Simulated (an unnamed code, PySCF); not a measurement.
Species: difluoroborane, sum formula BHF2 (charge 0, singlet). SMILES: FBF
Geometry from a B3LYP-D3(BJ)/def2-TZVP (unnamed code) optimisation:
```
B
F 1 1.3177
F 1 1.3177 2 118.08
H 1 1.1868 2 120.96 3 -180.00
```

Wanted: vertical ionisation energy (to the doublet state of charge +1; each state is the SCF solution reached for its spin), in eV. Valence correlation only, unless marked. UHF or UKS for open shells. Spin-orbit coupling is left out. Non-relativistic. Basis-set limits of correlation are two-point, X^-3; Hartree-Fock from the larger set. The bracket is a focal-point correction in the basis named.

```
level                                                          program  vertical ionisation energy (eV)
-------------------------------------------------------------  -------  -------------------------------
SVWN5/def2-TZVPD                                               unnamed                            13.70
PBE0/def2-TZVPD                                                unnamed                                ?
BHLYP/def2-TZVPD                                               unnamed                            14.45
M06-2X/def2-TZVPD                                                PySCF                            14.42
CAM-B3LYP/def2-TZVPD                                           unnamed                                ?
wB97M-V/def2-TZVPD                                             unnamed                                ?
B2PLYP/def2-TZVPD                                              unnamed                                ?
SCS-MP2/aug-cc-pVDZ                                            unnamed                            14.44
SCS-MP2/aug-cc-pVTZ                                            unnamed                            14.59
CCSD/aug-cc-pVDZ                                               unnamed                            14.45
CCSD/aug-cc-pVTZ                                               unnamed                            14.58
RI-MP2/CBS(aug-cc-pVTZ,aug-cc-pVQZ)+[CCSD(T)-MP2]/aug-cc-pVTZ  unnamed                            14.56
```

Question: Complete the blanks.

Answer: 
- PBE0/def2-TZVPD, vertical ionisation energy (eV): 14.03
- CAM-B3LYP/def2-TZVPD, vertical ionisation energy (eV): 14.27
- wB97M-V/def2-TZVPD, vertical ionisation energy (eV): 14.22
- B2PLYP/def2-TZVPD, vertical ionisation energy (eV): 14.16
